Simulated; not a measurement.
Which method gave which barrier?

Saddle point of C2H4F2, singlet (CF₂ + CH₄ → C₂H₄F₂ (CC(F)F); bonds formed: C1–H4, C1–C5; bonds broken: H4–C5), PBE0-D4/def2-TZVP structure:

```
8
angstrom
C -0.2902 -1.1862 0.1250
F -1.5059 -0.9301 0.5789
F -0.3614 -1.3951 -1.1792
H 0.5872 -0.5599 0.5302
C 0.3778 0.8088 0.0320
H 1.3234 0.9132 -0.4967
H 0.3510 1.3093 0.9982
H -0.4819 1.0401 -0.5884
```

Basis: def2-TZVPP, with def2-QZVPP for the basis limit; cores frozen in the correlated methods. B3LYP uses VWN-RPA correlation. Extrapolation: Hartree–Fock as exp(−7.88 √X), correlation as X^−2.97. Four methods, as single points on the PBE0-D4 structures, gave these electronic barriers from the start structure: 0.762, 1.505, 1.575, 2.574 eV.

Q: The methods were, in alphabetical order, B3LYP-D4, HF, MP2, SPW92. Which gave which? (Judge from chemistry; the calculation decides.)

A: The calculation gives: SPW92 0.762; B3LYP-D4 1.505; MP2 1.575; HF 2.574 eV. For comparison, CCSD(T) at an estimated basis limit (MP2 extrapolated from triple and quadruple zeta, plus CCSD(T) − MP2 in triple zeta) gives 1.567 eV.

The T1 diagnostic stays at or below 0.016. The restricted Hartree–Fock reference is unstable towards an unrestricted one at one or more of these structures. The start structure is not quite a true minimum (one mode of 42i cm⁻¹).

For scale, one of the runs: CCSD(T)/def2-TZVPP, 180 basis functions, launched by `dft run in.yaml --threads 2 --pin off --events-out ev --progress --plain --max-ram 4352MiB`. Hardware: 2 CPU threads, shared host. Wall time 71 s; peak host memory 1.9 GiB.
